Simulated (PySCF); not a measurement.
Gas-phase reaction: 4 CH3SiH2 + C4H8 (1-butene) ⇌ 4 (CH3)2Si + 4 H

Energies from PySCF, thermal terms from the rigid-rotor harmonic-oscillator model, ideal gas at 1 bar. † marks an energy on the PBE0/def2-TZVP geometry and frequencies; other levels use their own. Open shells (unrestricted): CH3SiH2 (multiplicity 2), H (multiplicity 2); the rest are closed-shell singlets. B3LYP is the form with VWN-RPA correlation. CH3SiH2, (CH3)2Si: computed as isolated molecules; such fragments, hydroxides, amides, oligomers or adducts are transient or little studied in the gas.

PBE0/def2-TZVP gives ΔH°(298 K) = 910 kJ.

### Question
What do PBE/def2-SVP, LDA/def2-TZVP†, B3LYP/def2-TZVP† give?

### Answer
PBE/def2-SVP: 898 kJ; LDA/def2-TZVP†: 938 kJ; B3LYP/def2-TZVP†: 921 kJ. For scale, ΔH°(298 K) is 910 kJ at this level, 839 kJ at ωB97M-V/def2-TZVP†, and runs from 839 to 1097 kJ over the 19 levels computed († marks an energy on the PBE0/def2-TZVP geometry).
